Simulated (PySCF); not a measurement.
Lewis adducts of In(F)3. Isolated molecules, 0 K electronic values unless said otherwise. One relaxed conformer stands for each flexible species; it need not be the lowest. Strings in code marks are SMILES. In the def2 sets, heavy atoms carry core potentials. All members: neutral, multiplicity 1. Level: B3LYP-D3(BJ)/def2-TZVP // PBE0-D4/def2-SVP (PySCF), beside PBE-D3(BJ)/def2-TZVP // PBE0-D4/def2-SVP (PySCF) at the same geometries. B3LYP has the VWN-RPA correlation part, as in Gaussian. 

```
species             HOMO–LUMO gap, PBE (eV)  HOMO–LUMO gap, B3LYP-D3(BJ) (eV)
------------------  -----------------------  --------------------------------
`c1ccncc1`                             4.06                              6.12
[In(F)3(pyridine)]                     4.45                              6.14
[In(F)3(N(CH3)3)]                      4.76                          withheld
[In(F)3(NH3)]                          5.28                              7.52
[In(F)3(CH3CN)]                        5.34                              7.62
`N`                                    6.26                              8.03
`CO`                                   6.38                              8.33
`CC#N`                                 7.80                              9.63
```

**Question.** Fit y = a + b·x, y being the HOMO–LUMO gap at the first level, to the 7 complete rows by least squares, with x = the PBE value in eV. Give a, b and the rms residual, and predict the withheld value.

**Answer.** Means of the 7 rows: x̄ = 5.6529, ȳ = 7.6271 eV. Σ(x − x̄)² = 9.7285 and Σ(x − x̄)(y − ȳ) = 9.2878, so b = 0.955 and a = ȳ − b·x̄ = 2.229 eV. The rms residual is 0.205 eV. At x = 4.76 the line gives 6.77 eV. The run for [In(F)3(N(CH3)3)] gave 6.58 eV, so the line is off by 0.19 eV, within twice the rms residual.

Codes: PySCF.
